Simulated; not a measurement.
PBE against FCI for BeH. Each level is taken at its own relaxed geometries (where no basis is named, cc-pVTZ; no orbitals frozen; DFT functionals carry a dispersion term only where D3 is named).

The structure compared is the lowest at FCI among those that both levels reach and that pass the checks made (modes over 15 cm⁻¹, clear bonding, no singlet with degenerate open orbitals and, where defined, T1 under 0.022 for singlets or 0.03 for open shells and <S²> within 0.1 of the pure value). Its geometry at FCI:

```xyz
2

Be     0.4732     0.0896    -0.4649
H     -0.4732    -0.0896     0.4649
```
Charge 0, spin multiplicity 2.

| quantity | HF | PBE | MP2 | CCSD(T) | FCI |
|---|---|---|---|---|---|
| mean Be–H bond of the doublet (Å) | 1.343 | ___ | 1.332 | 1.338 | 1.339 |
| highest mode of the doublet (cm⁻¹) | 2113 | ___ | 2121 | 2062 | 2059 |

Task: Estimate the withheld PBE values from the levels shown.

Result: 
- mean Be–H bond of the doublet (Å), PBE: 1.357
- highest mode of the doublet (cm⁻¹), PBE: 1991

PBE − FCI: mean Be–H bond of the doublet (Å) +0.018; highest mode of the doublet (cm⁻¹) -68.

Open shells are unrestricted. FCI started from a stationary point reached with CCSD(T)/cc-pVTZ. Multiplicity 4 is left out (a loose contact at FCI). The multiplicity alone is fixed; the levels may sit in different spatial states. 

Full CI is exact within this basis, and small bases are far from the limit. Differences are taken before rounding.
Like structures have the same bonds, angles within 12° and torsions within 30°; open shells and d-metal species must also agree within 0.045 Å and 12 % in the top mode, and such a diatomic may not be both longer by over 0.015 Å and stiffer by over 3 % at one level, to screen out the grossest mismatches of electronic state.
FCI: Full CI is exact only within this basis, and gives the lowest state of the symmetry of its starting determinant.
Bonds are judged by distance (1.2 times the sum of covalent radii, 1.32 for bridging hydrogen, 1.5 where pieces are held stiffly; atoms across a flat four-ring of two O, N, S or halogen bridges, and doubly bridged s-block atoms, are not joined).
